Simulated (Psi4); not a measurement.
# UM06-L/cc-pVDZ (sweep point 8) run of HO2 (SMILES [O]O)

Aim: the vertical ionisation energy of HO2 at UM06-L/cc-pVDZ (sweep point 8), from 2 runs. 

Program for the calculation: Psi4 1.11.

4 further runs of the same task are left out: 4 set aside as unsound or not needed.

### Step 1. Starting point

HO2 has 3 atoms, charge 0, and is taken as a doublet. As SMILES, `[O]O`. The shape is that of a GFN2-xTB optimisation.

Bond lengths: O1–O2 1.302 Å, O2–H3 0.983 Å. Angles: O1–O2–H3 108.4°.

### Step 2. The energy at UM06-L/cc-pVDZ (sweep point 8)

input.inp reads:

```
memory 1600 MB

molecule {
  0 2
  O     -0.69250904     1.79053440    -0.17795551
  O     -0.45317522    -0.65490349    -0.31832437
  H      1.14568426    -1.13563091     0.49627987
  units bohr
  symmetry c1
}

set basis cc-pVDZ
set reference uks
set puream true
set scf_type pk
set dft_radial_points 250
set dft_spherical_points 1202
set maxiter 150

result, w = energy('m06-l', return_wfn=True)
```

Launch:

```console
psi4 -i input.inp -o input.out -n 1
```

input.out:

```text
[...]
  Running in c1 symmetry.
[...]
  Nuclear repulsion =   32.582963938288088
[...]
  Multiplicity = 2
[...]
  Nalpha       = 9
  Nbeta        = 8
[...]
    Number of basis functions: 33
[...]
   @UKS iter   1:  -150.85318064374565   -3.09131e-01   1.00659e-02 DIIS/ADIIS
[...]
   @UKS iter   9:  -150.89900880819800   -2.58723e-09   4.63010e-07 DIIS
[...]
   @S^2 Observed:                7.529626032E-01
[...]
    Orbital Energies [Eh]
    ---------------------
    Alpha Occupied:
       1A    -19.095749     2A    -19.046504     3A     -1.179777
       4A     -0.839121     5A     -0.527010     6A     -0.448453
       7A     -0.439181     8A     -0.244220     9A     -0.243134
    Alpha Virtual:
      10A      0.025194    11A      0.108879    12A      0.511886
      13A      0.814774    14A      0.827552    15A      0.887545
      16A      0.906811    17A      0.933671    18A      0.995269
      19A      1.264377    20A      1.268705    21A      1.430646
      22A      1.733651    23A      2.012349    24A      2.125805
      25A      2.360865    26A      2.509710    27A      2.525932
[...]
  @UKS Final Energy:  -150.89900880819800
   => Energetics <=
    Nuclear Repulsion Energy =             32.5829639382880885
    One-Electron Energy =                -272.0051174869084321
    Two-Electron Energy =                 105.9777558161457591
    DFT Exchange-Correlation Energy =     -17.4546110757234132
    Empirical Dispersion Energy =           0.0000000000000000
    VV10 Nonlocal Energy =                  0.0000000000000000
    Total Energy =                       -150.8990088081980048
[...]
 Multipole Moments:
 ------------------------------------------------------------------------------------
     Multipole            Electronic (a.u.)      Nuclear  (a.u.)        Total (a.u.)
 ------------------------------------------------------------------------------------
 L = 1.  Multiply by 2.5417464519 to convert [e a0] to [Debye]
 Dipole X            :         -0.1957417            0.8968994            0.7011577
 Dipole Y            :          0.2735490           -0.8228382           -0.5492892
 Dipole Z            :          0.0000000           -0.0000000            0.0000000
 Magnitude           :                                                    0.8906968
[...]
```

Wall time 22 s (1 thread of Intel Xeon 6975P-C (Granite Rapids), shared host); peak memory 1.3 GiB.

### Step 3. The singlet cation at the same level

input.in reads:

```
memory 1600 MB

molecule system {
  1 1
  O     -0.69250904     1.79053440    -0.17795551
  O     -0.45317522    -0.65490349    -0.31832437
  H      1.14568426    -1.13563091     0.49627987
  units bohr
  symmetry c1
}

set basis cc-pVDZ
set puream true
set scf_type pk
set dft_radial_points 250
set dft_spherical_points 1202

energy("m06-l")
print_variables()
```

Launch:

```console
psi4 -n 1 input.in input.out
```

input.out:

```text
[...]
  Running in c1 symmetry.
[...]
  Nuclear repulsion =   32.582963938288088
[...]
  Multiplicity = 1
[...]
  Nalpha       = 8
  Nbeta        = 8
[...]
    Number of basis functions: 33
[...]
   @RKS iter   1:  -150.44276752027795    1.01283e-01   5.59303e-03 DIIS/ADIIS
[...]
   @RKS iter   8:  -150.45463087423633   -8.48985e-10   2.57860e-07 DIIS
[...]
    Orbital Energies [Eh]
    ---------------------
    Doubly Occupied:
       1A    -19.579447     2A    -19.555849     3A     -1.618222
       4A     -1.253808     5A     -0.946207     6A     -0.860275
       7A     -0.853730     8A     -0.661798
[...]
  @RKS Final Energy:  -150.45463087423633
   => Energetics <=
    Nuclear Repulsion Energy =             32.5829639382880885
    One-Electron Energy =                -264.4235117677246194
    Two-Electron Energy =                  98.3305786922715583
    DFT Exchange-Correlation Energy =     -16.9446617370713462
    Empirical Dispersion Energy =           0.0000000000000000
    VV10 Nonlocal Energy =                  0.0000000000000000
    Total Energy =                       -150.4546308742363294
[...]
 Multipole Moments:
 ------------------------------------------------------------------------------------
     Multipole            Electronic (a.u.)      Nuclear  (a.u.)        Total (a.u.)
 ------------------------------------------------------------------------------------
 L = 1.  Multiply by 2.5417464519 to convert [e a0] to [Debye]
 Dipole X            :         -0.0415500            0.8968994            0.8553494
 Dipole Y            :          0.2457166           -0.8228382           -0.5771216
 Dipole Z            :          0.0000000           -0.0000000            0.0000000
 Magnitude           :                                                    1.0318391
[...]
```

Wall time 15 s (1 thread of Intel Xeon 6975P-C (Granite Rapids), shared host); peak memory 1.3 GiB.

### Step 4. What came out

At UM06-L/cc-pVDZ (sweep point 8):

| quantity | value |
| --- | --- |
| doublet HO2: total energy | -150.89901 Eh |
| doublet HO2: dipole moment | 2.26 D |
| doublet HO2: HOMO energy (highest over α and β) | -5.88 eV |
| doublet HO2: LUMO energy (lowest over α and β) | -3.85 eV |
| doublet HO2: ⟨S²⟩ | 0.753 |
| singlet cation: total energy | -150.45463 Eh |
| singlet cation: HOMO energy | -18.01 eV |
| singlet cation: LUMO energy | -17.37 eV |
| singlet cation: HOMO–LUMO gap | 0.64 eV |
| vertical ionisation energy (to the singlet cation) | 12.092 eV |

Removing an electron at fixed nuclei costs 12.09 eV (1167 kJ/mol). Only the singlet of the ionised species was computed; a triplet could lie lower.
